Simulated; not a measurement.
Rock-salt SrS was calculated with HSE06-D3(BJ) (plane waves, PAW).

Settings: plane-wave cutoff 460 eV, 8×8×8 k mesh, Fermi–Dirac smearing 0.01 eV, scalar-relativistic PAW data made under PBE.

Cell (relaxed at this level):

Space group Fm-3m (No. 225); a = 5.938 Å, b = 5.938 Å, c = 5.938 Å, α = 90.00°, β = 90.00°, γ = 90.00°

```csv
atom,site,symmetry,x,y,z
Sr,4a,m-3m,0.0000,0.0000,0.0000
S,4b,m-3m,0.5000,0.5000,0.5000
```
(The calculation used a cell of 2 atoms; values per cell refer to that cell.)

Give the computed band gap, smallest direct gap on the k points sampled, Γ–Γ gap and pressure derivative B′ of the bulk modulus.


- band gap: 3.36 eV (on the SCF k mesh)
- smallest direct gap on the k points sampled: 3.88 eV
- Γ–Γ gap: 4.95 eV
- pressure derivative B′ of the bulk modulus: 4.3

Spin–orbit coupling is not included.

Computing time: very roughly 13 core-minutes.
